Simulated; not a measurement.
Job for the program: U-PBE/aug-cc-pVTZ on LiF, a point of a bond scan (R = 2.108 Å).

Input:
```yaml
crystal:
  periodic: [false, false, false]
  atoms:
    - {symbol: Li, position_ang: [-0.00000000, -0.00000000, -1.17123669]}
    - {symbol: F, position_ang: [0.00000000, 0.00000000, 0.93698935]}
basis:
  gaussian:
    orbitals: aug-cc-pVTZ
hamiltonian:
  xc: {name: PBE}
magnetization: {spin_polarized: true, initial_magnetization: 0}
```

Program output:

```
Functional definition: PBE
[...]
integrals: 0.01 GiB planned
360 factors; their error is unknown
mean field: 0.21 GiB planned
mean field evaluation 1: about -2915.5805 eV, gradient 3.7e1 eV
mean field evaluation 2: about -2633.8996 eV, gradient 1.3e2 eV
mean field evaluation 4: about -2919.9461 eV, gradient 7.8e0 eV
mean field evaluation 8: about -2920.1525 eV, gradient 1.1e-2 eV
mean field evaluation 16: about -2920.1236 eV, gradient 5.4e-6 eV
mean field -2920.12357892 eV, -107.3125621944 hartree, gradient 5.4e-6 eV, S^2 0.000000; 0 other end points of the search recorded, 0 dependent functions left out
reference -2920.12362630 eV, -107.3125639358 hartree; 6, 6 occupied and 86, 86 virtual orbitals, 360 factors
Total energy: -2920.12362630 eV, -107.3125639358 hartree
```

The run converged.

Cost: about 1.8 core-seconds (a rough figure).
